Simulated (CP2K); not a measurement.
# C3H3F2N (SMILES FCN1C=C1F) at GFN0-xTB, part 2 of 2

CP2K 2026.2. The steps go on from the part before.

### 3 The triplet

job.inp reads:

```
&FORCE_EVAL
 METHOD QS
 &DFT
  MULTIPLICITY 3
  LSD T
  &QS
   METHOD XTB
   EPS_DEFAULT 1.0E-10
   &XTB
    GFN_TYPE 0
    CHECK_ATOMIC_CHARGES F
   &END XTB
  &END QS
  &POISSON
   PERIODIC NONE
   POISSON_SOLVER ANALYTIC
  &END POISSON
  &SCF
   SCF_GUESS ATOMIC
   EPS_SCF 1.0E-07
   MAX_SCF 150
   ADDED_MOS 4
   &DIAGONALIZATION
    ALGORITHM STANDARD
   &END DIAGONALIZATION
   &MIXING
    METHOD DIRECT_P_MIXING
    ALPHA 0.4
   &END MIXING
  &END SCF
  ! extra output
  &PRINT
   &MOMENTS
    PERIODIC F
    REFERENCE COM
    MAX_MOMENT 1
   &END MOMENTS
   &MO ON
    ENERGIES T
    OCCUPATION_NUMBERS T
    NDIGITS 6
    &EACH
     QS_SCF 0
    &END EACH
    ADD_LAST NUMERIC
   &END MO
   &HIRSHFELD OFF
   &END HIRSHFELD
  &END PRINT
 &END DFT
 &SUBSYS
  &CELL
   ABC 13.2 13.5 12.7
   PERIODIC NONE
  &END CELL
  &COORD
   SCALED T
   F    0.60269470   0.38591815   0.52866378
   C    0.55904015   0.42874185   0.44089291
   N    0.49028258   0.50831889   0.46505669
   C    0.43542955   0.50228556   0.57054646
   C    0.50941288   0.56320407   0.56056220
   F    0.57237576   0.62986778   0.59448268
   H    0.51765833   0.37013222   0.39964094
   H    0.62086212   0.45712778   0.39184803
   H    0.37913788   0.45935370   0.60815197
  &END COORD
 &END SUBSYS
 &PRINT
  &FORCES ON
  &END FORCES
 &END PRINT
&END FORCE_EVAL

&GLOBAL
 PROJECT job
 RUN_TYPE ENERGY_FORCE
 PRINT_LEVEL MEDIUM
&END GLOBAL
```

The run is started by

```bash
OMP_NUM_THREADS=1 cp2k.psmp job.inp > job.out
```

Log:

```text
CP2K| version string:                                       CP2K version 2026.2
 CP2K| Input file name                                                   job.inp

 GLOBAL| Basis set file name                                           BASIS_SET
 GLOBAL| Potential file name                                           POTENTIAL
 GLOBAL| Coordinate file name                                      __STD_INPUT__
 GLOBAL| Method name                                                        CP2K
 GLOBAL| Project name                                                        job
 GLOBAL| Run type                                                   ENERGY_FORCE
 GLOBAL| FFT library                                                       FFTW3
 GLOBAL| Diagonalization library                                       ScaLAPACK
 GLOBAL| Global print level                                               MEDIUM
 GLOBAL| Total number of message passing processes                             1
 GLOBAL| Number of threads for this process                                    1
 GLOBAL| CPU model name                                                  UNKNOWN

 CELL| Volume [angstrom^3]:                                          2263.140000
 CELL| Vector a [angstrom]:      13.200     0.000     0.000   |a| =    13.200000
 CELL| Vector b [angstrom]:       0.000    13.500     0.000   |b| =    13.500000
 CELL| Vector c [angstrom]:       0.000     0.000    12.700   |c| =    12.700000
 CELL| Angle (b,c), alpha [degree]:                                    90.000000
 CELL| Angle (a,c), beta  [degree]:                                    90.000000
 CELL| Angle (a,b), gamma [degree]:                                    90.000000
 CELL| Numerically orthorhombic:                                             YES
 CELL| Periodicity                                                          NONE

 GENERATE|  Preliminary Number of Bonds generated:                             0
 GENERATE|  Achieved consistency in connectivity generation.

 xTB| Parameter file                                             xTB0_parameters
 xTB| Basis expansion STO-NG                                                   6
 xTB| Basis expansion STO-NG for Hydrogen                                      4
 xTB| Repulsive pair potential accuracy                               0.1000E-09
 xTB| Repulsive enhancement factor                                     -0.090000
 xTB| Halogen interaction potential                                            T
 xTB| Halogen interaction potential cutoff radius                         20.000
 xTB| Nonbonded interactions                                                   F
 xTB| vdW potential type:                                                  DFTD4
 xTB| D4 Dispersion: Parameter                                         dftd3.dat
 xTB| Huckel constants ks kp kd                        2.000     2.487     2.270
 xTB| Huckel constants ksp k2sh                                  2.243     1.124
 xTB| Mataga-Nishimoto exponent                                            2.000
 xTB| Repulsion potential exponent                                         1.500
 xTB| Coordination number scaling kcn(s) kcn(p) kc     0.006    -0.003    -0.005
 xTB| Electronegativity scaling                                            0.000
 xTB| Halogen potential scaling kxr kx2                          1.300     0.440
 xTB| SCC mixer:                                                       NONE
 xTB| tblite accuracy:                                                 1.000E+00
 xTB| tblite SCC mixer damping:                                            0.400
 xTB| tblite SCC mixer iterations:                                           250
 xTB| tblite SCC mixer memory:                                               250
 xTB| tblite SCC mixer solver:                                         GVD
 xTB| tblite SCC mixer omega0:                                         1.000E-02
 xTB| tblite SCC mixer min weight:                                     1.000E+00
 xTB| tblite SCC mixer max weight:                                     1.000E+05
 xTB| tblite SCC mixer weight factor:                                  1.000E-02

 vdW POTENTIAL|                                                   Pair Potential
 vdW POTENTIAL|          DFT-D4(Version 4.0)
 vdW POTENTIAL|          see
 vdW POTENTIAL|          E. Caldeweyher et al, PCCP 22: 8499 (2020)
 vdW POTENTIAL|          E. Caldeweyher et al, JCP 150: 154122 (2019)
 vdW POTENTIAL|          E. Caldeweyher et al, JCP 147: 034112 (2017)

 ATOMIC KIND INFORMATION

  1. Atomic kind: F                                     Number of atoms:       2

     Orbital Basis Set                                           Fluorine_STO-6G

       Number of orbital shell sets:                                           2
       Number of orbital shells:                                               2
       Number of primitive Cartesian functions:                               12
       Number of Cartesian basis functions:                                    4
       Number of spherical basis functions:                                    4
       Norm type:                                                              2

     AE Potential information for                                       Fluorine
       Gaussian exponent of the core charge distribution:               3.858025
       Electronic configuration (s p d ...):                       2   5   0   0

  2. Atomic kind: C                                     Number of atoms:       3

     Orbital Basis Set                                             Carbon_STO-6G

       Number of orbital shell sets:                                           2
       Number of orbital shells:                                               2
       Number of primitive Cartesian functions:                               12
       Number of Cartesian basis functions:                                    4
       Number of spherical basis functions:                                    4
       Norm type:                                                              2

     AE Potential information for                                         Carbon
       Gaussian exponent of the core charge distribution:               3.373250
       Electronic configuration (s p d ...):                       2   2   0   0

  3. Atomic kind: N                                     Number of atoms:       1

     Orbital Basis Set                                           Nitrogen_STO-6G

       Number of orbital shell sets:                                           2
       Number of orbital shells:                                               2
       Number of primitive Cartesian functions:                               12
       Number of Cartesian basis functions:                                    4
       Number of spherical basis functions:                                    4
       Norm type:                                                              2

     AE Potential information for                                       Nitrogen
       Gaussian exponent of the core charge distribution:               3.555556
       Electronic configuration (s p d ...):                       2   3   0   0

  4. Atomic kind: H                                     Number of atoms:       3

     Orbital Basis Set                                           Hydrogen_STO-4G

       Number of orbital shell sets:                                           2
       Number of orbital shells:                                               2
       Number of primitive Cartesian functions:                               16
       Number of Cartesian basis functions:                                    2
       Number of spherical basis functions:                                    2
       Norm type:                                                              2

     AE Potential information for                                       Hydrogen
       Gaussian exponent of the core charge distribution:              12.500000
       Electronic configuration (s p d ...):                       1   0   0   0

 MOLECULE KIND INFORMATION

 All atoms are their own molecule, skipping detailed information

 TOTAL NUMBERS AND MAXIMUM NUMBERS

  Total number of            - Atomic kinds:                                   4
                             - Atoms:                                          9
                             - Shell sets:                                    18
                             - Shells:                                        18
                             - Primitive Cartesian functions:                120
                             - Cartesian basis functions:                     30
                             - Spherical basis functions:                     30

  Maximum angular momentum of the orbital basis functions:                     1

 MODULE QUICKSTEP: ATOMIC COORDINATES IN ANGSTROM

   Atom Kind Element         X             Y             Z       Z(eff)     Mass
      1    1 F     9      7.955570      5.209895      6.714030   7.0000  18.9984
      2    2 C     6      7.379330      5.788015      5.599340   4.0000  12.0107
      3    3 N     7      6.471730      6.862305      5.906220   5.0000  14.0067
[... 5 lines of this table left out ...]
      9    4 H     1      5.004620      6.201275      7.723530   1.0000   1.0079

                        added MOs                                         4    4
                        --------------------------------------------------------
                        No outer SCF

 PW_GRID| Information for grid number                                          1
 PW_GRID| Cutoff [a.u.]                                                      1.0
 PW_GRID| spherical cutoff:                                                   NO
 PW_GRID|   Bounds   1             -6       5                Points:          12
 PW_GRID|   Bounds   2             -6       5                Points:          12
 PW_GRID|   Bounds   3             -6       5                Points:          12
 PW_GRID| Volume element (a.u.^3)   8.838         Volume (a.u.^3)     15272.4259
 PW_GRID| Grid span                                                    FULLSPACE

 POISSON| Solver                                                        ANALYTIC
 POISSON| Periodicity                                                       NONE

 EEQ| Molecular solver time[s]                                             0.000

 Extrapolation method: initial_guess

 Spin 1

 Number of electrons:                                                         18
 Number of occupied orbitals:                                                 18
 Number of molecular orbitals:                                                22

 Spin 2

 Number of electrons:                                                         16
 Number of occupied orbitals:                                                 16
 Number of molecular orbitals:                                                20

 Number of orbital functions:                                                 30
 Number of independent orbital functions:                                     30

 MO| ALPHA EIGENVALUES AND OCCUPATION NUMBERS
 MO|
 MO|  Index      Eigenvalue [a.u.]        Eigenvalue [eV]             Occupation
 MO|      1              -0.822530             -22.382175               1.000000
 MO|      2              -0.814024             -22.150708               1.000000
 MO|      3              -0.714497             -19.442462               1.000000
[... 18 lines of this table left out ...]
 MO|     22              -0.095954              -2.611052               0.000000
 MO| Sum:                                                              18.000000
 MO| E(Fermi):           -0.227774 a.u.         -6.198035 eV
 MO| Band gap:            0.076798 a.u.          2.089775 eV

 MO| BETA EIGENVALUES AND OCCUPATION NUMBERS
 MO|
 MO|  Index      Eigenvalue [a.u.]        Eigenvalue [eV]             Occupation
 MO|      1              -0.822530             -22.382175               1.000000
 MO|      2              -0.814024             -22.150708               1.000000
 MO|      3              -0.714497             -19.442462               1.000000
[... 16 lines of this table left out ...]
 MO|     20              -0.125195              -3.406722               0.000000
 MO| Sum:                                                              16.000000
 MO| E(Fermi):           -0.427939 a.u.        -11.644819 eV
 MO| Band gap:            0.036709 a.u.          0.998896 eV

 Diagonalization                       Time:      0.00            -18.4088527489
  Core Hamiltonian energy:                                    -18.45371205682918
  Repulsive potential energy:                                   0.12356922626753
  SRB Correction energy:                                       -0.06185400335042
  Charge equilibration energy:                                 -0.07647740010410
  Dispersion energy:                                           -0.00223251819519

  Total energy:                                               -18.40885274886094

 MULLIKEN POPULATION ANALYSIS

 # Atom  Element  Kind  Atomic population (alpha,beta)   Net charge  Spin moment
      1   F          1           3.658046     3.618081    -0.276128     0.039965
      6   F          1           3.613820     3.392192    -0.006011     0.221628
      2   C          2           1.723239     1.670523     0.606239     0.052716
[... 5 lines of this table left out ...]
      9   H          4           0.493482     0.492201     0.014316     0.001281
 # Total charge and spin        18.000000    16.000000     0.000000

 TB_DIPOLE| Dipole type                                             non-periodic
 TB_DIPOLE| Ref. Point [Bohr]      13.36368215      12.79265033      12.68864565
 TB_DIPOLE| Moment [a.u.]           0.05598550       0.03659900      -0.25434812
 TB_DIPOLE| Moment [Debye]          0.14230094       0.09302538      -0.64648836
 TB_DIPOLE| Derivative [a.u.]       0.00000000       0.00000000       0.00000000

 MO| ALPHA EIGENVALUES AND OCCUPATION NUMBERS
 MO|
 MO|  Index      Eigenvalue [a.u.]        Eigenvalue [eV]             Occupation
 MO|      1              -0.822530             -22.382175               1.000000
 MO|      2              -0.814024             -22.150708               1.000000
 MO|      3              -0.714497             -19.442462               1.000000
[... 18 lines of this table left out ...]
 MO|     22              -0.095954              -2.611052               0.000000
 MO| Sum:                                                              18.000000
 MO| E(Fermi):           -0.227774 a.u.         -6.198035 eV
 MO| Band gap:            0.076798 a.u.          2.089775 eV

 MO| BETA EIGENVALUES AND OCCUPATION NUMBERS
 MO|
 MO|  Index      Eigenvalue [a.u.]        Eigenvalue [eV]             Occupation
 MO|      1              -0.822530             -22.382175               1.000000
 MO|      2              -0.814024             -22.150708               1.000000
 MO|      3              -0.714497             -19.442462               1.000000
[... 16 lines of this table left out ...]
 MO|     20              -0.125195              -3.406722               0.000000
 MO| Sum:                                                              16.000000
 MO| E(Fermi):           -0.427939 a.u.        -11.644819 eV
 MO| Band gap:            0.036709 a.u.          0.998896 eV

 EEQ| Molecular solver time[s]                                             0.000
 EEQ| Molecular solver time[s]                                             0.000

 ENERGY| Total FORCE_EVAL ( QS ) energy [hartree]            -18.408852748860948

 FORCES| Atomic forces [hartree/bohr]
 FORCES|   Atom     x               y               z               |f|
 FORCES|      1 -1.29496640E-02  1.45698907E-02 -1.75343866E-02   2.62188906E-02
 FORCES|      2  5.75414465E-03 -1.30347959E-02 -4.22535280E-04   1.42546351E-02
 FORCES|      3 -6.38112105E-03 -3.36818600E-03  8.31372638E-02   8.34497934E-02
[... 6 lines of this table left out ...]
 FORCES| Sum    -1.14708590E-16  9.88792381E-17 -1.01101853E-16
 FORCES| Total atomic force                                       1.82089947E-16

 MEMORY| Estimated peak process memory [MiB]                                 140

 -------------------------------------------------------------------------------
 ----                             MULTIGRID INFO                            ----
 -------------------------------------------------------------------------------
 total grid count     :          2756              cutoff [a.u.]            1.00

 -------------------------------------------------------------------------------
 -                                                                             -
 -                                T I M I N G                                  -
 -                                                                             -
 -------------------------------------------------------------------------------
 SUBROUTINE                       CALLS  ASD         SELF TIME        TOTAL TIME
                                MAXIMUM       AVERAGE  MAXIMUM  AVERAGE  MAXIMUM
 CP2K                                 1  1.0    0.005    0.005    0.036    0.036
 qs_forces                            1  2.0    0.000    0.000    0.015    0.015
 qs_init_subsys                       1  2.0    0.003    0.003    0.014    0.014
 qs_energies                          1  3.0    0.000    0.000    0.012    0.012
 parser_read_line                   524  3.0    0.000    0.000    0.006    0.006
 parser_read_line_low                 4  4.0    0.006    0.006    0.006    0.006
 cp_dbcsr_plus_fm_fm_t                6  7.0    0.000    0.000    0.006    0.006
 dbcsr_multiply_generic               6  8.0    0.000    0.000    0.004    0.004
 build_gfn0_xtb_matrices              2  4.0    0.003    0.003    0.004    0.004
 calculate_dm_sparse                  4  6.5    0.000    0.000    0.004    0.004
 do_nonscf                            1  4.0    0.000    0.000    0.004    0.004
 init_scf_run                         1  4.0    0.000    0.000    0.003    0.003
 qs_scf_new_mos                       1  5.0    0.000    0.000    0.003    0.003
 scf_env_initial_rho_setup            1  5.0    0.000    0.000    0.003    0.003
 calculate_first_density_matrix       1  6.0    0.000    0.000    0.003    0.003
 -------------------------------------------------------------------------------

 -------------------------------------------------------------------------------
```

It took 0.46 s on 1 thread of Arm Neoverse N1, shared host; peak memory 0.14 GiB.

### 4 Summary of results

The summary covers parts 1 to 2.

At GFN0-xTB:

| quantity | value |
| --- | --- |
| singlet: total energy | -18.57231 Eh |
| singlet: dipole moment (from atomic charges alone) | 1.59 D |
| singlet: HOMO energy | -10.65 eV |
| singlet: LUMO energy | -6.20 eV |
| singlet: HOMO–LUMO gap | 4.45 eV |
| singlet: dispersion energy | -5.86 kJ/mol |
| singlet: largest force on an atom | 1.463 eV/Å |
| triplet: total energy | -18.40885 Eh |
| triplet: dipole moment (from atomic charges alone) | 0.67 D |
| triplet: HOMO energy (highest over α and β) | -6.20 eV |
| triplet: dispersion energy | -5.86 kJ/mol |
| triplet: largest force on an atom | 9.526 eV/Å |
| vertical energy of the triplet above the singlet | 4.448 eV |

The method runs without spin polarisation, so open shells lack the exchange term that lowers high spin: such gaps come out too high and can have the wrong sign. The largest force (singlet) is 1.46 eV/Å: the shape isn't a stationary point for this species at this level. At this shape the triplet lies 4.45 eV (103 kcal/mol) above the singlet. The dipole (singlet) comes from point charges on the atoms alone, without atomic dipoles, so it is partial. The dipole (triplet) comes from point charges on the atoms alone, without atomic dipoles, so it is partial.
